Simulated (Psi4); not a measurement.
# C3H6 (SMILES C1CC1) at B3LYP/def2-SVPD

Aim: the vertical electron affinity of C3H6 at B3LYP/def2-SVPD, from 2 runs. 

Program for the calculation: Psi4 1.11.

1 further run of the same task is left out (set aside as unsound or not needed).

## Step 1: The system as given

C3H6 has 9 atoms, charge 0, and is taken as a singlet. SMILES: `C1CC1`. Geometry: relaxed at PBE0-D4/def2-TZVP.

Bond lengths: C1–C2 1.497 Å, C1–C3 1.497 Å, C2–C3 1.497 Å, C1–H4 1.083 Å, C1–H5 1.083 Å, C2–H6 1.083 Å, C2–H7 1.083 Å, C3–H8 1.083 Å, C3–H9 1.083 Å. Some angles: C1–C2–C3 60.0°, C2–C1–C3 60.0°, C1–C3–C2 60.0°, C1–C2–H6 118.0°, C1–C2–H7 118.0°, C3–C2–H6 118.0°, C3–C2–H7 118.0°, C2–C1–H4 118.0°, C2–C1–H5 118.0°, C3–C1–H4 118.0°.

## Step 2: Energy and gradient at B3LYP/def2-SVPD

job.dat reads:

```
memory 1600 MB

molecule {
  0 1
  C     -0.97868916     0.03647171    -1.29635212
  C      1.38346850     0.88741539     0.00736993
  C     -0.34903242    -0.95298888     1.27821075
  H     -2.51976081     1.37231911    -1.46227008
  H     -0.79330703    -1.23663678    -2.88750152
  H      1.44771918     2.80189692     0.72735559
  H      3.17436194     0.19275206    -0.69749791
  H      0.26456166    -2.89865090     1.43675877
  H     -1.46208110    -0.28988399     2.86199022
  units au
  symmetry c1
  no_reorient
  no_com
}

set {
  basis                def2-SVPD
  puream               true
  e_convergence        1e-09
  d_convergence        1e-08
  scf_type             pk
  dft_radial_points    99
  dft_spherical_points 590
}

E, wfn = gradient("b3lyp", return_wfn=True)
```

Command:

```bash
psi4 job.dat job.out -n 1
```

job.out:

```text
[...]
  Running in c1 symmetry.
[...]
  Nuclear repulsion =   76.073909047257686
[...]
  Multiplicity = 1
[...]
  Nalpha       = 12
  Nbeta        = 12
[...]
    Number of basis functions: 108
[...]
   @RKS iter   1:  -117.49088331397887    2.00235e-02   7.12569e-03 DIIS/ADIIS
[...]
   @RKS iter   9:  -117.81873589891853   -2.81233e-11   1.10761e-09 DIIS
[...]
    Orbital Energies [Eh]
    ---------------------
    Doubly Occupied:
       1A    -10.186239     2A    -10.185933     3A    -10.185930
       4A     -0.851192     5A     -0.593152     6A     -0.593144
       7A     -0.498111     8A     -0.471259     9A     -0.365430
      10A     -0.365420    11A     -0.301516    12A     -0.301503
[...]
  @RKS Final Energy:  -117.81873589891853
   => Energetics <=
    Nuclear Repulsion Energy =             76.0739090472576862
    One-Electron Energy =                -307.2210768523829643
    Two-Electron Energy =                 128.3046357069811449
    DFT Exchange-Correlation Energy =     -14.9762038007744085
    Empirical Dispersion Energy =           0.0000000000000000
    VV10 Nonlocal Energy =                  0.0000000000000000
    Total Energy =                       -117.8187358989185327
[...]
 Multipole Moments:
 ------------------------------------------------------------------------------------
     Multipole            Electronic (a.u.)      Nuclear  (a.u.)        Total (a.u.)
 ------------------------------------------------------------------------------------
 L = 1.  Multiply by 2.5417464519 to convert [e a0] to [Debye]
 Dipole X            :         -0.4459690            0.4459754            0.0000063
 Dipole Y            :          0.2328046           -0.2328143           -0.0000097
 Dipole Z            :          0.0857913           -0.0857936           -0.0000023
 Magnitude           :                                                    0.0000118
[...]
  -Total Gradient:
     Atom            X                  Y                   Z
    ------   -----------------  -----------------  -----------------
       1        0.001920217222    -0.000080824334     0.002472756322
       2       -0.002595640536    -0.001821765455    -0.000069103831
       3        0.000683257781     0.001860330802    -0.002453878603
       4        0.004420595471    -0.003592730554     0.000841559805
       5       -0.000191692582     0.003395420935     0.004645037271
       6       -0.000587969852    -0.005325492838    -0.001903752617
       7       -0.005218301883     0.001597979019     0.001892668939
       8       -0.001518951352     0.005468098167    -0.000808632767
       9        0.003088168743    -0.001501185969    -0.004616727547
[...]
```

Wall time 28 s (1 thread of Intel Xeon Platinum 8488C (Sapphire Rapids), shared host); peak memory 0.6 GiB.

## Step 3: The doublet anion, same level

input.json reads:

```json
{
  "schema_name": "qcschema_input",
  "schema_version": 1,
  "molecule": {
    "schema_name": "qcschema_molecule",
    "schema_version": 2,
    "symbols": ["C", "C", "C", "H", "H", "H", "H", "H", "H"],
    "geometry": [-0.97868916, 0.03647171, -1.29635212, 1.3834685, 0.88741539, 0.00736993, -0.34903242, -0.95298888, 1.27821075, -2.51976081, 1.37231911, -1.46227008, -0.79330703, -1.23663678, -2.88750152, 1.44771918, 2.80189692, 0.72735559, 3.17436194, 0.19275206, -0.69749791, 0.26456166, -2.8986509, 1.43675877, -1.4620811, -0.28988399, 2.86199022],
    "molecular_charge": -1,
    "molecular_multiplicity": 2,
    "fix_symmetry": "c1",
    "fix_com": true,
    "fix_orientation": true
  },
  "driver": "gradient",
  "model": {
    "method": "b3lyp",
    "basis": "def2-SVPD"
  },
  "keywords": {
    "reference": "uks",
    "puream": true,
    "e_convergence": 1e-09,
    "d_convergence": 1e-08,
    "scf_type": "pk",
    "dft_radial_points": 99,
    "dft_spherical_points": 590,
    "maxiter": 100,
    "scf_properties": ["WIBERG_LOWDIN_INDICES", "DIPOLE", "MULLIKEN_CHARGES"]
  }
}
```

Command:

```bash
psi4 --qcschema input.json -n 1 --memory 1600MB
```

stdout, shortened:

```text
[...]
  Running in c1 symmetry.
[...]
  Nuclear repulsion =   76.073909047257686
[...]
  Multiplicity = 2
[...]
  Nalpha       = 13
  Nbeta        = 12
[...]
    Number of basis functions: 108
[...]
   @UKS iter   1:  -116.94587092578209    5.65036e-01   9.85502e-03 ADIIS/DIIS
[...]
   @UKS iter  14:  -117.74103180906708   -8.66720e-11   7.72656e-09 DIIS
[...]
   @S^2 Observed:                7.502023240E-01
[...]
  @UKS Final Energy:  -117.74103180906708
   => Energetics <=
    Nuclear Repulsion Energy =             76.0739090472576862
    One-Electron Energy =                -311.3485876509549826
    Two-Electron Energy =                 132.6153937002389966
    DFT Exchange-Correlation Energy =     -15.0817469056087763
    Empirical Dispersion Energy =           0.0000000000000000
    VV10 Nonlocal Energy =                  0.0000000000000000
    Total Energy =                       -117.7410318090670671
[...]
 Multipole Moments:
[...]
  Mulliken Charges: (a.u.)
   Center  Symbol    Alpha    Beta     Spin     Total
       1     C     3.74983  2.70677  1.04306 -0.45660
       2     C     3.74991  2.70688  1.04303 -0.45679
       3     C     3.74995  2.70685  1.04310 -0.45680
       4     H     0.29174  0.64656 -0.35482  0.06170
       5     H     0.29173  0.64667 -0.35495  0.06160
       6     H     0.29165  0.64631 -0.35466  0.06204
       7     H     0.29174  0.64677 -0.35504  0.06149
       8     H     0.29176  0.64640 -0.35463  0.06184
       9     H     0.29170  0.64678 -0.35508  0.06152
   Total alpha = 13.00000, Total beta = 12.00000, Total charge = -1.00000
[...]
  -Total Gradient:
     Atom            X                  Y                   Z
    ------   -----------------  -----------------  -----------------
       1        0.001454144570    -0.000057642828     0.001872098486
       2       -0.001962781460    -0.001397956272    -0.000060938633
       3        0.000514491499     0.001416462632    -0.001857976195
       4        0.006194629788    -0.006476454932    -0.000917424531
       5       -0.002242149148     0.006290691046     0.006043296753
       6        0.001515483248    -0.008092495325    -0.003481632599
       7       -0.006940483180     0.004611038769     0.003471793114
       8       -0.003482829878     0.008226415637     0.000948381052
       9        0.004949253721    -0.004520179994    -0.006017668246
[...]
```

Run time: 55 s. Hardware: 1 thread of Intel Xeon Platinum 8488C (Sapphire Rapids), shared host; peak memory 0.6 GiB.

## Step 4: What came out

At B3LYP/def2-SVPD:

```
                                         quantity          value
                       singlet C3H6: total energy  -117.81874 Eh
                      singlet C3H6: dipole moment         0.00 D
                        singlet C3H6: HOMO energy       -8.20 eV
                        singlet C3H6: LUMO energy        0.77 eV
                      singlet C3H6: HOMO–LUMO gap        8.97 eV
           singlet C3H6: largest force on an atom     0.297 eV/Å
                      doublet anion: total energy  -117.74103 Eh
doublet anion: HOMO energy (highest over α and β)        3.49 eV
 doublet anion: LUMO energy (lowest over α and β)        4.63 eV
                              doublet anion: ⟨S²⟩          0.750
          doublet anion: largest force on an atom     0.464 eV/Å
vertical electron affinity (to the doublet anion)      -2.114 eV
```

In words: The anion lies 2.11 eV (49 kcal/mol) above the neutral: the electron isn't bound at this level, and such a value depends on the basis. The largest force (singlet C3H6) is 0.30 eV/Å: the shape isn't a stationary point for this species at this level. The HOMO (doublet anion) lies at positive energy, 3.49 eV; only total energies tell whether the electron is bound.
